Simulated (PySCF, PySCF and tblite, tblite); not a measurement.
**C₅H₈: conformers and averaged spectra**

Which conformers does C₅H₈ (`C=C=CCC`) populate, and what do their averaged NMR parameters look like?

Programs: PySCF 2.14.0 with density-fitted response routines of our own, and tblite 0.8.0. All values are computed, except where a source is named. Atoms count from 0 throughout.

## 1. The starting structure

13 atoms, charge 0, multiplicity 1; geometry from: MMFF94s geometry.

Bonds of the start (Å): C0–C1 1.31, C0–H5 1.07, C0–H6 1.09, C1–C2 1.29, C2–C3 1.51, C2–H7 1.09, C3–C4 1.52, C3–H8 1.09, C3–H9 1.10, C4–H10 1.09, C4–H11 1.10, C4–H12 1.10.

## 2. GFN2-xTB relaxation, conformer 1

What the job is given:

```
{"job": {"xc": "GFN2-xTB", "basis": "xTB", "kind": "relax"}, "charge": 0, "multiplicity": 1}
C      2.633300     0.615800     0.380800
C      1.447300     0.079900     0.485300
C      0.285300    -0.472300     0.612400
C     -0.700700    -0.636300    -0.524000
C     -1.922900     0.241500    -0.328300
H      3.491100     0.011200     0.162300
H      2.752200     1.691600     0.495500
H     -0.027600    -0.817500     1.593000
H     -0.220700    -0.422600    -1.477100
H     -1.018000    -1.694400    -0.545700
H     -2.446100     0.014000     0.598700
H     -2.629100     0.085800    -1.158300
H     -1.648500     1.303900    -0.312200
```

The run is started by

```bash
OMP_NUM_THREADS=1 python ens_run.py task.json out
```

This one command runs the whole study; its stages follow in the order run.

Log:

```text
step      E/eV     max force
  0    -400.18342    0.941
  1    -400.19147    1.660
  2    -400.20204    0.302
  3    -400.20485    0.149
  4    -400.20646    0.097
  5    -400.20839    0.110
  6    -400.20891    0.087
  7    -400.20945    0.057
  8    -400.20968    0.048
  9    -400.20983    0.030
 10    -400.20983    0.031
 11    -400.20990    0.035
 12    -400.21008    0.036
 13    -400.21016    0.031
 14    -400.21032    0.042
 15    -400.21044    0.029
 16    -400.21054    0.030
 17    -400.21064    0.029
 18    -400.21075    0.030
 19    -400.21086    0.033
 20    -400.21094    0.026
 21    -400.21098    0.018
 22    -400.21101    0.017
 23    -400.21104    0.014
 24    -400.21109    0.018
 25    -400.21115    0.021
 26    -400.21120    0.021
 27    -400.21123    0.013
 28    -400.21126    0.014
 29    -400.21128    0.013
 30    -400.21130    0.009
 31    -400.21131    0.009
 32    -400.21132    0.009
 33    -400.21133    0.010
 34    -400.21135    0.013
 35    -400.21136    0.013
 36    -400.21138    0.012
 37    -400.21140    0.013
 38    -400.21143    0.016
 39    -400.21147    0.020
 40    -400.21151    0.018
 41    -400.21155    0.019
 42    -400.21159    0.016
 43    -400.21165    0.023
 44    -400.21173    0.032
 45    -400.21182    0.026
 46    -400.21188    0.016
 47    -400.21192    0.017
 48    -400.21196    0.018
 49    -400.21200    0.019
 50    -400.21203    0.014
 51    -400.21205    0.013
 52    -400.21208    0.014
 53    -400.21212    0.023
 54    -400.21219    0.025
 55    -400.21225    0.019
 56    -400.21229    0.013
 57    -400.21232    0.013
 58    -400.21234    0.016
 59    -400.21236    0.010
 60    -400.21237    0.009
 61    -400.21238    0.008
 62    -400.21239    0.011
 63    -400.21241    0.011
 64    -400.21243    0.010
 65    -400.21244    0.009
 66    -400.21245    0.011
 67    -400.21246    0.012
 68    -400.21248    0.013
 69    -400.21250    0.012
 70    -400.21252    0.008
 71    -400.21253    0.008
 72    -400.21253    0.007
 73    -400.21254    0.006
 74    -400.21254    0.004
```

Gain 0.029 eV; displacement 0.09 Å root mean square.

GFN2-xTB relaxation, conformer 2:

What the job is given:

```
{"job": {"xc": "GFN2-xTB", "basis": "xTB", "kind": "relax"}, "charge": 0, "multiplicity": 1}
C      2.328800     0.768300     0.124700
C      1.357000     0.000500    -0.289000
C      0.410700    -0.785300    -0.683700
C     -0.994800    -0.827100    -0.143300
C     -1.520700     0.487300     0.412500
H      2.412500     1.777300    -0.266000
H      3.036600     0.429500     0.859000
H      0.660000    -1.549300    -1.405100
H     -1.659500    -1.177600    -0.932100
H     -1.038100    -1.594500     0.659800
H     -0.938000     0.828900     1.264000
H     -2.561800     0.371700     0.734200
H     -1.496900     1.270800    -0.352700
```

Log:

```text
step      E/eV     max force
  0    -400.12172    0.985
  1    -400.12835    1.738
  2    -400.14281    0.308
  3    -400.14826    0.236
  4    -400.15969    0.308
  5    -400.16595    0.252
  6    -400.16889    0.173
  7    -400.17193    0.194
  8    -400.17514    0.234
  9    -400.17745    0.135
 10    -400.17857    0.080
 11    -400.17915    0.077
 12    -400.17968    0.097
 13    -400.18022    0.073
 14    -400.18068    0.054
 15    -400.18109    0.062
 16    -400.18149    0.066
 17    -400.18183    0.053
 18    -400.18211    0.038
 19    -400.18211    0.038
 20    -400.18225    0.032
 21    -400.18259    0.041
 22    -400.18270    0.059
 23    -400.18299    0.042
 24    -400.18340    0.045
 25    -400.18380    0.049
 26    -400.18408    0.061
 27    -400.18448    0.067
 28    -400.18499    0.066
 29    -400.18565    0.065
 30    -400.18630    0.073
 31    -400.18692    0.078
 32    -400.18760    0.077
 33    -400.18848    0.093
 34    -400.18938    0.092
 35    -400.19005    0.078
 36    -400.19059    0.077
 37    -400.19114    0.069
 38    -400.19188    0.091
 39    -400.19269    0.077
 40    -400.19327    0.053
 41    -400.19359    0.043
 42    -400.19383    0.046
 43    -400.19412    0.050
 44    -400.19439    0.038
 45    -400.19457    0.033
 46    -400.19469    0.027
 47    -400.19485    0.039
 48    -400.19508    0.041
 49    -400.19535    0.046
 50    -400.19564    0.051
 51    -400.19599    0.059
 52    -400.19653    0.079
 53    -400.19741    0.091
 54    -400.19857    0.079
 55    -400.19970    0.093
 56    -400.20058    0.092
 57    -400.20166    0.112
 58    -400.20268    0.097
 59    -400.20412    0.066
 60    -400.20446    0.056
 61    -400.20502    0.059
 62    -400.20541    0.064
 63    -400.20591    0.058
 64    -400.20622    0.066
 65    -400.20651    0.040
 66    -400.20676    0.036
 67    -400.20723    0.055
 68    -400.20756    0.055
 69    -400.20812    0.049
 70    -400.20843    0.046
 71    -400.20862    0.036
 72    -400.20872    0.024
 73    -400.20881    0.018
 74    -400.20888    0.017
 75    -400.20891    0.013
 76    -400.20894    0.012
 77    -400.20896    0.012
 78    -400.20899    0.012
 79    -400.20900    0.010
 80    -400.20901    0.007
 81    -400.20902    0.006
 82    -400.20902    0.005
 83    -400.20903    0.005
 84    -400.20903    0.004
 85    -400.20904    0.006
 86    -400.20904    0.009
 87    -400.20906    0.020
 88    -400.20907    0.013
 89    -400.20910    0.010
 90    -400.20912    0.009
 91    -400.20913    0.006
 92    -400.20913    0.006
 93    -400.20914    0.005
 94    -400.20914    0.004
```

The energy fell by 0.087 eV, and the atoms moved 0.32 Å (root mean square).

## 3. DFT optimisation, start 1: PBE0-D3(BJ)/def2-SVP

What the job is given:

```
{"job": {"kind": "geom", "xc": "PBE0", "basis": "def2-SVP", "d3": "d3bj", "grid": 1, "maxiter": 40}, "charge": 0, "multiplicity": 1}
C      2.648305     0.578827     0.364903
C      1.458404     0.088352     0.504523
C      0.266788    -0.407675     0.622790
C     -0.683735    -0.608215    -0.524784
C     -1.960116     0.206303    -0.325385
H      3.506564    -0.050576     0.188739
H      2.837182     1.638971     0.429081
H     -0.107495    -0.690534     1.599046
H     -0.197900    -0.314830    -1.457066
H     -0.940155    -1.669699    -0.592562
H     -2.465209    -0.091416     0.591328
H     -2.641766     0.054554    -1.159365
H     -1.725256     1.266424    -0.258977
```

Log:

```text
step      E/eV     max force
  0     -5303.67498   0.8841
  1     -5303.72390   0.1653
  2     -5303.72460   0.0278
  3     -5303.72472   0.0151
```

It took 14 s on 1 thread of Arm Neoverse V2, shared host; peak memory 0.43 GiB.

Gain 0.050 eV; displacement 0.04 Å root mean square.

## 4. DFT optimisation, start 2: PBE0-D3(BJ)/def2-SVP

What the job is given:

```
{"job": {"kind": "geom", "xc": "PBE0", "basis": "def2-SVP", "d3": "d3bj", "grid": 1, "maxiter": 40}, "charge": 0, "multiplicity": 1}
C      2.196599     0.880103     0.027984
C      1.310886    -0.014313    -0.275173
C      0.423307    -0.909529    -0.577224
C     -1.039379    -0.827892    -0.236514
C     -1.544336     0.603685    -0.123154
H      2.428950     1.699662    -0.634188
H      2.750068     0.842479     0.953546
H      0.725329    -1.799308    -1.117144
H     -1.605964    -1.360854    -1.007085
H     -1.205850    -1.355878     0.708130
H     -0.999104     1.136865     0.652225
H     -2.603633     0.615825     0.123877
H     -1.399475     1.131101    -1.063149
```

Log:

```text
step      E/eV     max force
  0     -5303.65579   0.9022
  1     -5303.72019   0.3088
  2     -5303.72444   0.3685
  3     -5303.72656   0.3584
  4     -5303.73014   0.1714
  5     -5303.73514   0.1796
  6     -5303.73673   0.2202
  7     -5303.73971   0.1053
  8     -5303.74143   0.1088
  9     -5303.74219   0.0833
 10     -5303.74245   0.0937
 11     -5303.74269   0.0357
 12     -5303.74278   0.0233
```

Wall time 47 s (1 thread of Arm Neoverse V2, shared host); peak memory 0.43 GiB.

Gain 0.087 eV; displacement 0.30 Å root mean square.

## 5. Shieldings, conformer 1: mPW1PW91/pcSseg-2

What the job is given:

```
{"job": {"xc": "mPW1PW91", "basis": "pcSseg-2", "kind": "nmr", "pop": true}, "charge": 0, "multiplicity": 1}
C      2.682697     0.582675     0.378985
C      1.477705     0.086727     0.500667
C      0.271984    -0.413533     0.612368
C     -0.698723    -0.598860    -0.522332
C     -1.980507     0.204573    -0.334440
H      3.547195    -0.062272     0.187095
H      2.867390     1.658938     0.466799
H     -0.072158    -0.706563     1.614280
H     -0.208940    -0.321890    -1.468558
H     -0.948123    -1.671906    -0.601434
H     -2.488595    -0.066092     0.604952
H     -2.686649     0.024812    -1.159582
H     -1.767664     1.283877    -0.296528
```

Log:

```text
coarse grid: 10392 points
cycle   1  E = -195.2701771012  dE =  3.755e-01  |g| = 3.654e-01  |ddm| = 2.332e+00
cycle   2  E = -195.2708122124  dE = -6.351e-04  |g| = 3.683e-01  |ddm| = 6.129e-01
cycle   3  E = -195.3072663622  dE = -3.645e-02  |g| = 3.741e-02  |ddm| = 3.364e-01
cycle   4  E = -195.3074070115  dE = -1.406e-04  |g| = 2.839e-02  |ddm| = 4.165e-02
cycle   5  E = -195.3076125767  dE = -2.056e-04  |g| = 7.227e-03  |ddm| = 2.083e-02
cycle   6  E = -195.3076256067  dE = -1.303e-05  |g| = 1.570e-03  |ddm| = 6.521e-03
cycle   7  E = -195.3076261808  dE = -5.741e-07  |g| = 2.391e-04  |ddm| = 1.336e-03
final grid: 99016 points
cycle   8  E = -195.3107887111  dE = -7.689e-05  |g| = 4.995e-03  |ddm| = 5.360e-02
cycle   9  E = -195.3107874876  dE =  1.223e-06  |g| = 5.452e-03  |ddm| = 7.895e-03
cycle  10  E = -195.3107951126  dE = -7.625e-06  |g| = 7.887e-04  |ddm| = 4.333e-03
cycle  11  E = -195.3107952465  dE = -1.339e-07  |g| = 3.598e-04  |ddm| = 7.707e-04
cycle  12  E = -195.3107952797  dE = -3.317e-08  |g| = 7.731e-05  |ddm| = 2.919e-04
cycle  13  E = -195.3107952811  dE = -1.422e-09  |g| = 1.337e-05  |ddm| = 7.214e-05
cycle  14  E = -195.3107952812  dE = -4.206e-11  |g| = 3.354e-06  |ddm| = 1.403e-05
converged SCF energy = -195.3107952812

GIAO shielding tensors (ppm)
atom      isotropic    diamagn.    paramagn.     s11        s22        s33       span
  0 C      104.415     257.084    -152.669     17.255    128.317    167.673    150.417
  1 C      -44.384     264.299    -308.684    -79.998    -50.591     -2.563     77.435
  2 C       83.148     257.029    -173.881     -7.012    105.604    150.852    157.864
  3 C      155.076     241.101     -86.026    146.222    154.058    164.946     18.724
  4 C      165.962     240.429     -74.467    154.726    160.145    183.016     28.290
  5 H       26.468      29.393      -2.926     24.532     25.167     29.704      5.173
  6 H       26.459      30.827      -4.368     24.498     25.204     29.675      5.177
  7 H       26.019      31.573      -5.554     23.724     25.818     28.515      4.791
  8 H       29.246      31.377      -2.131     25.246     28.568     33.923      8.677
  9 H       29.174      29.606      -0.432     24.490     28.265     34.767     10.277
 10 H       30.375      29.246       1.129     26.721     28.490     35.916      9.195
 11 H       30.123      28.068       2.056     25.994     27.549     36.827     10.833
 12 H       30.350      30.034       0.316     26.636     28.661     35.754      9.118
```

It took 40 s on 1 thread of Arm Neoverse V2, shared host; peak memory 1.2 GiB.

Key values: HOMO -7.23 eV, LUMO 0.17 eV; dipole 0.50 D.

Orbitals, density, ELF and potential are computed afterwards from the orbital file.

Frontier orbitals at mPW1PW91/pcSseg-2, with the share of their density that lies nearest to each atom:

```csv
orbital,energy (eV),lies on
HOMO,-7.23,"C1, C2 about 35 % each"
LUMO,0.17,C1 25 %; C0 17 %; H7 13 %
```

ELF in a plane through or near 5 of the atoms.

Ten even steps from ' ' (0.00) to '@' (1.00):
```
                                                        
                                                        
                                                        
                                ....                    
                    ......    ..++##--                  
                  ..==++==::  ::##%%==                  
        ..==::    ::**%%**++::--##**..                  
        ++%%**::::==##%%##++**++++--                    
      ..**%%%%******--%%**  %%**++==--::::..            
        ==####==##**%%--%%--%%**####++**==::            
        ::++**..++%%..++%%****==##++::**++--..          
          ++##++==**++####++....++--====++--..          
        ..%%@@@@##::::==**--  ..%%@@%%++--::            
        --@@@@@@%%..  ..::    ++@@@@@@++..              
        ::@@@@@@##            ##@@@@@@**..              
          ++%%%%==            ++@@@@@@++                
            ..                  ==**==..                
                                                        
                                                        
                                                        
```
The map spans 12.2 Å across and 8.2 Å up, centred on the molecule. Atoms in the plane (x, y in Å): C1 (-1.5, 0.1), C2 (-0.3, 0.5), C4 (2.0, -0.5), H6 (-3.1, -1.3), H12 (1.6, -1.5).

On the surface of density 0.002 e/bohr³ the electrostatic potential runs from -0.68 V near C0 to 0.89 V near H5.

## 6. Single-point energy, conformer 1: PBE0/def2-TZVP

The job, as its differences from that of step 5:

```diff
@@ -1,2 +1,2 @@
-{"job": {"xc": "mPW1PW91", "basis": "pcSseg-2", "kind": "nmr", "pop": true}, "charge": 0, "multiplicity": 1}
+{"job": {"xc": "PBE0", "basis": "def2-TZVP", "kind": "sp"}, "charge": 0, "multiplicity": 1}
 C      2.682697     0.582675     0.378985
```

Log:

```text
coarse grid: 10392 points
cycle   1  E = -195.0851880617  dE =  3.819e-01  |g| = 3.602e-01  |ddm| = 2.614e+00
cycle   2  E = -195.0853065555  dE = -1.185e-04  |g| = 3.668e-01  |ddm| = 6.786e-01
cycle   3  E = -195.1211411066  dE = -3.583e-02  |g| = 3.647e-02  |ddm| = 3.845e-01
cycle   4  E = -195.1212381640  dE = -9.706e-05  |g| = 3.048e-02  |ddm| = 5.699e-02
cycle   5  E = -195.1214780266  dE = -2.399e-04  |g| = 6.754e-03  |ddm| = 2.528e-02
cycle   6  E = -195.1214894307  dE = -1.140e-05  |g| = 1.502e-03  |ddm| = 5.945e-03
cycle   7  E = -195.1214899525  dE = -5.218e-07  |g| = 2.762e-04  |ddm| = 1.550e-03
final grid: 99016 points
cycle   8  E = -195.1092415688  dE = -4.705e-05  |g| = 6.540e-03  |ddm| = 7.910e-02
cycle   9  E = -195.1092394569  dE =  2.112e-06  |g| = 7.036e-03  |ddm| = 1.185e-02
cycle  10  E = -195.1092520774  dE = -1.262e-05  |g| = 1.004e-03  |ddm| = 6.466e-03
cycle  11  E = -195.1092523210  dE = -2.436e-07  |g| = 3.379e-04  |ddm| = 1.016e-03
cycle  12  E = -195.1092523497  dE = -2.868e-08  |g| = 8.190e-05  |ddm| = 2.999e-04
cycle  13  E = -195.1092523513  dE = -1.612e-09  |g| = 1.517e-05  |ddm| = 7.732e-05
cycle  14  E = -195.1092523514  dE = -5.610e-11  |g| = 3.745e-06  |ddm| = 2.237e-05
converged SCF energy = -195.1092523514
```

It took 8.3 s on 1 thread of Arm Neoverse V2, shared host; peak memory 0.85 GiB.

In short: HOMO -7.20 eV, LUMO 0.32 eV; dipole 0.48 D.

## 7. Shieldings, conformer 2: mPW1PW91/pcSseg-2

What the job is given:

```
{"job": {"xc": "mPW1PW91", "basis": "pcSseg-2", "kind": "nmr", "pop": false}, "charge": 0, "multiplicity": 1}
C      2.198842     0.935289    -0.112859
C      1.316419    -0.016922    -0.281013
C      0.432223    -0.969679    -0.449753
C     -1.060196    -0.812853    -0.339385
C     -1.531853     0.589499    -0.001811
H      2.541215     1.550092    -0.953048
H      2.627696     1.147427     0.872944
H      0.807207    -1.974372    -0.689235
H     -1.512539    -1.147451    -1.290379
H     -1.425317    -1.529821     0.417728
H     -1.106222     0.933160     0.954028
H     -2.628526     0.627654     0.079717
H     -1.221552     1.309923    -0.774802
```

Log:

```text
coarse grid: 10392 points
cycle   1  E = -195.2685332422  dE =  3.830e-01  |g| = 3.715e-01  |ddm| = 2.329e+00
cycle   2  E = -195.2660090314  dE =  2.524e-03  |g| = 3.896e-01  |ddm| = 6.369e-01
cycle   3  E = -195.3066154690  dE = -4.061e-02  |g| = 4.423e-02  |ddm| = 3.674e-01
cycle   4  E = -195.3068680976  dE = -2.526e-04  |g| = 2.953e-02  |ddm| = 4.535e-02
cycle   5  E = -195.3070695473  dE = -2.014e-04  |g| = 7.116e-03  |ddm| = 2.245e-02
cycle   6  E = -195.3070818837  dE = -1.234e-05  |g| = 1.511e-03  |ddm| = 6.082e-03
cycle   7  E = -195.3070824382  dE = -5.544e-07  |g| = 3.147e-04  |ddm| = 1.397e-03
final grid: 99016 points
cycle   8  E = -195.3106649718  dE = -7.515e-05  |g| = 5.196e-03  |ddm| = 4.594e-02
cycle   9  E = -195.3106633642  dE =  1.608e-06  |g| = 5.759e-03  |ddm| = 8.717e-03
cycle  10  E = -195.3106719779  dE = -8.614e-06  |g| = 7.166e-04  |ddm| = 4.641e-03
cycle  11  E = -195.3106720759  dE = -9.799e-08  |g| = 3.730e-04  |ddm| = 6.923e-04
cycle  12  E = -195.3106721119  dE = -3.607e-08  |g| = 8.330e-05  |ddm| = 2.900e-04
cycle  13  E = -195.3106721136  dE = -1.716e-09  |g| = 1.721e-05  |ddm| = 7.738e-05
cycle  14  E = -195.3106721137  dE = -6.702e-11  |g| = 3.214e-06  |ddm| = 1.574e-05
converged SCF energy = -195.3106721137

GIAO shielding tensors (ppm)
atom      isotropic    diamagn.    paramagn.     s11        s22        s33       span
  0 C      100.904     257.342    -156.438      7.413    127.781    167.519    160.106
  1 C      -44.714     264.603    -309.318    -71.993    -50.444    -11.707     60.286
  2 C       82.855     255.919    -173.064     -1.409    100.861    149.112    150.521
  3 C      159.223     239.296     -80.073    154.165    158.254    165.251     11.087
  4 C      170.378     242.942     -72.563    164.854    165.737    180.544     15.689
  5 H       26.291      30.072      -3.781     24.606     24.668     29.600      4.994
  6 H       26.294      30.835      -4.540     24.617     24.664     29.602      4.986
  7 H       25.683      29.966      -4.283     22.858     26.012     28.179      5.320
  8 H       29.280      28.612       0.667     24.655     27.897     35.287     10.632
  9 H       29.286      29.301      -0.014     24.619     27.932     35.307     10.688
 10 H       30.241      31.634      -1.392     26.451     28.525     35.747      9.296
 11 H       30.231      28.626       1.605     26.050     27.870     36.773     10.723
 12 H       30.250      31.053      -0.803     26.525     28.407     35.817      9.292
```

Wall time 34 s (1 thread of Arm Neoverse V2, shared host); peak memory 1 GiB.

This run: HOMO -7.19 eV, LUMO 0.14 eV; dipole 0.51 D.

## 8. Single-point energy, conformer 2: PBE0/def2-TZVP

The job, as its differences from that of step 7:

```diff
@@ -1,2 +1,2 @@
-{"job": {"xc": "mPW1PW91", "basis": "pcSseg-2", "kind": "nmr", "pop": false}, "charge": 0, "multiplicity": 1}
+{"job": {"xc": "PBE0", "basis": "def2-TZVP", "kind": "sp"}, "charge": 0, "multiplicity": 1}
 C      2.198842     0.935289    -0.112859
```

Log:

```text
coarse grid: 10392 points
cycle   1  E = -195.0836289123  dE =  3.894e-01  |g| = 3.665e-01  |ddm| = 2.590e+00
cycle   2  E = -195.0805865932  dE =  3.042e-03  |g| = 3.881e-01  |ddm| = 6.483e-01
cycle   3  E = -195.1206092293  dE = -4.002e-02  |g| = 4.270e-02  |ddm| = 3.949e-01
cycle   4  E = -195.1208049006  dE = -1.957e-04  |g| = 3.173e-02  |ddm| = 4.419e-02
cycle   5  E = -195.1210393305  dE = -2.344e-04  |g| = 6.677e-03  |ddm| = 2.179e-02
cycle   6  E = -195.1210504123  dE = -1.108e-05  |g| = 1.453e-03  |ddm| = 5.496e-03
cycle   7  E = -195.1210509124  dE = -5.000e-07  |g| = 3.696e-04  |ddm| = 1.442e-03
final grid: 99016 points
cycle   8  E = -195.1092867881  dE = -4.564e-05  |g| = 6.770e-03  |ddm| = 8.036e-02
cycle   9  E = -195.1092839903  dE =  2.798e-06  |g| = 7.422e-03  |ddm| = 1.177e-02
cycle  10  E = -195.1092981918  dE = -1.420e-05  |g| = 9.178e-04  |ddm| = 5.962e-03
cycle  11  E = -195.1092983825  dE = -1.907e-07  |g| = 3.537e-04  |ddm| = 8.497e-04
cycle  12  E = -195.1092984144  dE = -3.192e-08  |g| = 8.352e-05  |ddm| = 2.837e-04
cycle  13  E = -195.1092984162  dE = -1.751e-09  |g| = 1.928e-05  |ddm| = 7.753e-05
cycle  14  E = -195.1092984162  dE = -8.311e-11  |g| = 3.948e-06  |ddm| = 1.800e-05
converged SCF energy = -195.1092984162
```

It took 8.4 s on 1 thread of Arm Neoverse V2, shared host; peak memory 0.85 GiB.

Key values: HOMO -7.15 eV, LUMO 0.30 eV; dipole 0.49 D.

(Continued in part 2 of 3.)
